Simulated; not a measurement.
Input

```yaml
crystal:
  lattice:
    - [3.4584355218, 0.0, 0.0]
    - [-1.729217761, 2.9950930192, 0.0]
    - [0.0, 0.0, 11.2952504143]
  atoms:
    - { symbol: Cm, position: [0.0, 0.0, 0.0], spin: 7.0 }
    - { symbol: Cm, position: [0.0, 0.0, 0.5], spin: 7.0 }
    - { symbol: Cm, position: [0.3333333333, 0.6666666667, 0.25], spin: -7.0 }
    - { symbol: Cm, position: [0.6666666667, 0.3333333333, 0.75], spin: -7.0 }
hamiltonian:
  xc: pbesol
  pseudopotentials:
    kind: paw
    paw:
      Cm: "pseudopotentials/Cm.paw"
basis:
  ecutwfc: 420
  fft_grid_basis: typed
kpoints:
  mp_grid: { grid: [11, 11, 3], shift: [0, 0, 0] }
magnetization:
  spin_polarized: true
scf:
  occupations: { method: fermi_dirac, width: 0.05 }
relax:
  max_steps: 60
  f_tol: 0.01
  cell: { fix: [volume] }
```

and its output:

```
Warning: the record states the generating functional pbe (its physics header spells it `PBE`), which answers neither for hamiltonian.xc's functional nor for the pbesol family's — results may be inconsistent (PPs are generated against a specific XC)
Engine: dft, x86_64-unknown-linux-gnu
Pseudopotentials: kind: paw
Pseudopotential: Cm, paw, valence charge 18, recommended cutoff 420 eV (normal) 
Functional definition: PBEsol
  exchange = pbesol_x
  correlation = pbesol_c
Crystal: 4 atoms, lattice volume = 117.000 Å³
Basis set: ecut = 420 eV, 2299 PW (Γ), exchange–correlation on 48×48×160 points (8 copies of the dense FFT grid, shifted against one another)
Bands: 60, of which v1, the nominal top of the filled ones, is band 36 counted from 1 (35 counted from 0)
Symmetry: 24 space group operations
Space group: P63/mmc (ITA 194), of the structure as read, at distance tolerance 4.9e-5 Å
Magnetic group: BNS 194.263 (UNI 1493), of the structure as read, at distance tolerance 4.9e-5 Å
k-points: 32 of 363
Non-local potential: Cm, projectors of the file, l = 0: 3, l = 1: 2, l = 2: 2, l = 3: 3
PAW form: soft (Blöchl's): semilocal exchange-correlation on the pseudo side does not see the compensation charge
PAW frozen core: Cm, regenerated for the run's functional, and the local potential with it (the file was generated under x = pbe(κ = 0.804, μ = 0.2195149727645171), c = pbe(β = 0.06672455060314922))
PAW one-centre angular grid: Cm, 590 points (default); XC on 64 Gauss nodes
Initial density: superposition of atomic densities (chi_scale 0.1, normalization cell)
Starting moments: Σ|m| = 28 μB on 4 of 4 sites
Starting magnetic order: compensated ferrimagnet; no operation exchanges its spin sublattices
Initial wavefunctions: pseudopotential atomic-orbital guess
Functional: x = pbesol(κ = 0.804, μ = 0.12345679012345678), c = pbesol(β = 0.046)
iter 1 solved again at ethr=1.13e-3 eV; its pass at ethr=3.10e-3 eV (dr2=8.13e-1 eV) is discarded
SCF iter   1: F=—  HF=-63975.389217 eV  |F-HF|=—  |Δ(HF+E_count)|=         —  Δρ=1.66e-2 (↑1.63e-2 ↓1.66e-2)  dr2=8.15e-1  dr2_m=1.17e-1  M=0.091 μB ∫|m|=28.023 μB  β_m=0.30  ethr=1.13e-3  ⟨swp⟩=1.7  Hψ=16217  notcnv=0
Mixer restart at iter 1: flushing history
spin=Collinear: Kerker preconditioning applied to the charge; magnetization (m = ρ↑ − ρ↓) channel mixes plain (no charge-response kernel on spin).
SCF iter   2: F=—  HF=-63975.277249 eV  |F-HF|=—  |Δ(HF+E_count)|=   1.12e-1  Δρ=1.06e-2 (↑1.04e-2 ↓1.06e-2)  dr2=3.94e-1  dr2_m=4.02e-2  M=0.102 μB ∫|m|=28.155 μB  β_m=0.58  ethr=1.13e-3  ⟨swp⟩=2.0  Hψ=5249  notcnv=0
SCF iter   3: F=—  HF=-63975.150707 eV  |F-HF|=—  |Δ(HF+E_count)|=   1.27e-1  Δρ=2.10e-3 (↑2.07e-3 ↓2.10e-3)  dr2=1.94e-2  dr2_m=1.73e-3  M=0.128 μB ∫|m|=28.428 μB  β_m=0.70  ethr=5.47e-4  ⟨swp⟩=2.0  Hψ=6744  notcnv=0  defer=117
...
SCF iter   8: F=-63975.185982 eV  HF=-63975.185982 eV  |F-HF|=2.18e-11  |Δ(HF+E_count)|=  2.91e-11  Δρ=6.25e-8 (↑3.42e-8 ↓6.25e-8)  dr2=1.04e-11  dr2_m=8.58e-13  M=0.195 μB ∫|m|=28.352 μB  ethr=1.00e-12  ⟨swp⟩=3.0  Hψ=8412  notcnv=0
SCF 4 converged in 8 iterations: F = -63975.185982 eV  dr2 = 1.04e-11
relax step   4: F+E_penalty+E_count = -63975.18598241 eV  Δ(F+E_penalty+E_count) = +3.448e-5 eV  max|allowed force component| = 2.313e-17 eV/Å  Δτ_max = 0.0000 Å  P = -2.375 GPa  Ω = 117.000 Å³  fix = [volume]  reactions: volume -2.375 GPa  stress off target by 3.75e-3 GPa on what of the cell is left free  SCF on the basis re-selected at this cell (its energy is not comparable with the rows above)  (8 SCF iters)
basis re-selected at this cell: Δ(F+E_penalty+E_count) = +3.448e-5 eV, ΔP = +0.000 GPa vs the last step (what re-selecting the basis moved, of the pressure what is left beyond the Pulay correction that the steps carried, after the strain that the cell walked since its last selection, with what the two solves' SCF thresholds leave and, on support functions, any second-order correction that the steps lacked; it is no measure of the basis error at this ecutwfc). The dense FFT grid was sized anew with the basis: this SCF ran on 24×24×75 points, the steps before it on 24×24×80, so part of this shift can come from that change (see relax.cell in the input reference). This SCF's stress stands 3.75e-3 GPa from its target on what of the cell is left free (relax.cell.stress_tol is 5.00e-2 GPa) and its largest allowed force component is 2.31e-17 eV/Å (relax.f_tol is 1.00e-2 eV/Å): within both
SCF converged after 8 iterations
Magnetization: 0.1954 μB (36.0977 up, 35.9023 down)
Absolute magnetization: 28.3519 μB (∫|ρ↑−ρ↓|)
Spin contamination: 13.9011 ħ² per cell (⟨S²⟩ above its minimum at these occupations)
Per-site moments (μB) at R_I (Å): [(6.906283930738394, 1.4107368342563955), (6.906283930738398, 1.4107368342563957), (-6.844081276707579, 1.4107368342563957), (-6.844081276707578, 1.4107368342563955)]
Free energy (F): -63975.185982 eV
Harris-Foulkes:  -63975.185982 eV  (|F-HF|=2.18e-11)
Internal energy: -63975.143787 eV  (E = F + TS)
E sigma→0 (E₀):  -63975.164884 eV
Entropy (-TS):   -0.042196 eV (-10.549 meV/atom)
Fermi energy:    15.952377 eV
--- Per-component energies (eV) ---
  E_band       = 167.136236
  E_kinetic    = 1435.740635
  E_local      = -6830.748074  (includes V_loc(G=0)·N_el)
  E_nonlocal   = 3131.288236
  E_hartree    = 2556.332649
  E_xc         = -701.651795
  E_vxc        = -770.519726  (∫ρ·V_xc dr)
  E_paw        = -54821.755154  (= ΣΔE_a)
  E_vpaw       = -1911.289838  (= ΣTr[D̂ρ^β])
  E_aug_tail   = 0.000005  (compensation charges beyond the density's cutoff)
  E_ewald      = -8745.356842
  E_core_change = 1.006554  (= ΣΔE_core)
  E_smearing   = -0.042196  (= −TS)
  E_closure    = 0.000000  (closes the sum)
  Σ components = -63975.185982   (vs F -63975.185982, Δ=0.00e0)
--- Forces (eV/Å), atoms counted from 1 ---
  atom   1  Cm     0.00000000    -0.00000000     0.00000000
  atom   2  Cm     0.00000000    -0.00000000     0.00000000
  atom   3  Cm    -0.00000000     0.00000000     0.00000000
  atom   4  Cm     0.00000000    -0.00000000     0.00000000
  max |Σ_I F_I| component: 2.31e-18 eV/Å
--- Stress (GPa, compression-positive) ---
       -2.376485       0.000000       0.000000
       -0.000000      -2.376485       0.000000
        0.000000       0.000000      -2.370863
  P = ⅓ Tr σ = -2.3746 GPa (-23.746 kbar)
--- Relaxed structure (3 steps of the walk, 3 accepted, 1 SCFs on fresh bases) ---
  F+E_penalty+E_count = -63975.18598241 eV   max|allowed force component| = 2.313e-17 eV/Å   (the final SCF, on the basis selected at the relaxed cell)
  cell:  # Å, volume = 117.0000 Å³
    - [3.4982695365749645, 5.839997857602436e-11, 0.0]
    - [-1.7491347683380583, 3.029590287929935, 0.0]
    - [0.0, 0.0, 11.039481948383301]
  atoms:
    - { symbol: Cm, position: [1.547865773621054e-35, -4.3873293524799107e-35, 0.0] }
    - { symbol: Cm, position: [2.1686527282782413e-35, -2.9137225470887994e-35, 0.49999999999999994] }
    - { symbol: Cm, position: [0.33333333333333326, 0.6666666666666666, 0.24999999999999997] }
    - { symbol: Cm, position: [0.6666666666666666, 0.33333333333333326, 0.75] }
```

The f occupation was not exhaustively searched.

Cost: the PBEsol relaxation behind this (4 atoms in its input) needed 14 s of wall time on 4 threads (processor not recorded). The program was a development build.
